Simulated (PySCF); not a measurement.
# [HO2]− (SMILES [O-]O) at 6 levels

Aim: a comparison of 6 runs (HF/3-21G, BHLYP/def2-TZVPPD, BLYP/def2-TZVPPD, M06-L/def2-TZVPPD, PBE0/def2-TZVPPD, SCS-MP2/def2-TZVPPD) of [HO2]−. The job is set up through a Python script.

The calculation is run with PySCF 2.14.0.

## 1. The system as given

[HO2]− has 3 atoms, charge -1, and is taken as a singlet. SMILES: `[O-]O`. The O1–O2 distance was set to 1.923 Å, away from the relaxed value. At this shape the atoms don't form one bonded unit as the SMILES string has it.

Bond lengths: O2–H3 0.961 Å. A long bond or contact: O1–O2 1.923 Å.

## 2. The energy at HF/3-21G (run 1)

The input, job.py:

```python
from pyscf import gto, scf

system = gto.M(
    atom='''
O     -0.392411     1.467044    -0.050853
O     -0.242260    -0.445880    -0.180750
H      0.600030    -0.579720     0.261570
''',
    max_memory=1860,
    verbose=3,
    basis='3-21g',
    charge=-1,
    spin=0,
)

mf = scf.RHF(system)
mf.conv_tol = 1e-10
mf.kernel()
if not mf.converged:
    mf = mf.newton().run(mf.mo_coeff, mf.mo_occ)

e_tot = mf.e_tot
print('Final energy', e_tot)
```

Launch:

```sh
$ OMP_NUM_THREADS=1 python job.py
```

What it wrote:

```text
converged SCF energy = -149.25522797832
Final energy -149.25522797832048
```

It took 0.62 s on 1 thread of Arm Neoverse V1, shared host; peak memory 0.1 GiB.

## 3. The energy at BHLYP/def2-TZVPPD (run 2)

The input, run.py:

```python
from pyscf import gto, dft

molecule = gto.M(
    atom='''
O     -0.741549     2.772311    -0.096098
O     -0.457805    -0.842591    -0.341568
H      1.133892    -1.095512     0.494296
''',
    basis='def2-tzvppd',
    spin=0,
    charge=-1,
    verbose=3,
    max_memory=1860,
    unit='bohr',
)

mf = dft.RKS(molecule, xc='bhandhlyp')
mf.conv_tol = 1e-10
mf.grids.level = 5
mf.kernel()
if not mf.converged:
    mf = mf.newton().run(mf.mo_coeff, mf.mo_occ)

e_final = mf.e_tot
print('E = %.10f Eh' % e_final)
```

Launch:

```sh
$ OMP_NUM_THREADS=1 python run.py
```

What it wrote:

```text
converged SCF energy = -150.881118271561
E = -150.8811182716 Eh
```

Run time: 9.6 s. Hardware: 1 thread of Arm Neoverse V1, shared host; peak memory 0.46 GiB.

Runs 3 to 5 aren't shown in full; the table further down has their settings and results.

## 4. The energy at SCS-MP2/def2-TZVPPD (run 6)

The input, calc.py:

```python
from pyscf import gto, scf, mp

system = gto.M(
    atom=[
    ('O', (-0.392411, 1.467044, -0.050853)),
    ('O', (-0.242260, -0.445880, -0.180750)),
    ('H', (0.600030, -0.579720, 0.261570)),
],
    verbose=3,
    charge=-1,
    basis='def2-tzvppd',
    max_memory=1860,
)

myscf = scf.RHF(system)
myscf.conv_tol = 1e-10
myscf.kernel()
if not myscf.converged:
    myscf = myscf.newton().run(myscf.mo_coeff, myscf.mo_occ)

pt = mp.MP2(myscf, frozen=2).run()
e_final = myscf.e_tot + 1.2 * pt.e_corr_os + pt.e_corr_ss / 3
print('E(%s) = %.9f' % ('SCS-MP2', e_final))
```

Launch:

```sh
$ OMP_NUM_THREADS=1 python calc.py
```

What it wrote:

```text
converged SCF energy = -150.182201439111
E(RMP2) = -150.685805342193  E_corr = -0.50360390308158
E(SCS-RMP2) = -150.679088544622  E_corr = -0.49688710551075
E(SCS-MP2) = -150.679088545
```

Wall time 2.4 s (1 thread of Arm Neoverse V1, shared host); peak memory 0.22 GiB.

## 5. The series

| run | level | integration grid | frozen core orbitals | energy (Eh) | HOMO energy (eV) | LUMO energy (eV) | HOMO–LUMO gap (eV) | wall time |
| --- | --- | --- | --- | --- | --- | --- | --- | --- |
| 1 | HF/3-21G | – | – | -149.255228 | -2.61 | 12.78 | 15.39 | 0.62 s |
| 2 | BHLYP/def2-TZVPPD | 5 | – | -150.881118 | -2.20 | 4.76 | 6.96 | 9.6 s |
| 3 | BLYP/def2-TZVPPD | 5 | – | -150.982091 | 1.49 | 2.37 | 0.88 | 8.7 s |
| 4 | M06-L/def2-TZVPPD | 5 | – | -150.944977 | 1.35 | 2.96 | 1.61 | 22 s |
| 5 | PBE0/def2-TZVPPD | 5 | – | -150.805407 | -0.27 | 3.70 | 3.97 | 9.3 s |
| 6 | SCS-MP2/def2-TZVPPD | – | 2 | -150.679089 | -4.92 | 6.19 | 11.12 | 2.4 s |

## 6. Results

| quantity | value |
| --- | --- |
| run 6: total energy | -150.67909 Eh |
| run 6: HOMO energy (Hartree–Fock orbitals) | -4.92 eV |
| run 6: LUMO energy (Hartree–Fock orbitals) | 6.19 eV |
| run 6: HOMO–LUMO gap (to an unbound level, set by the basis) | 11.12 eV |
| run 6: correlation energy (2 core orbitals frozen) | -496.9 mEh |

What this shows: Among the like runs compared (one geometry, species and surroundings), the HOMO–LUMO gap runs from 0.88 eV (BLYP/def2-TZVPPD) to 15.39 eV (HF/3-21G). The two ends differ in method and basis. The empty levels of an anion lie above zero and hang on the basis. Totals of different functionals can't be ranked against each other. In runs 3, 4 the HOMO lies above zero, so the outermost electron may be held by the basis alone. All runs together took 53 s, the longest 22 s.
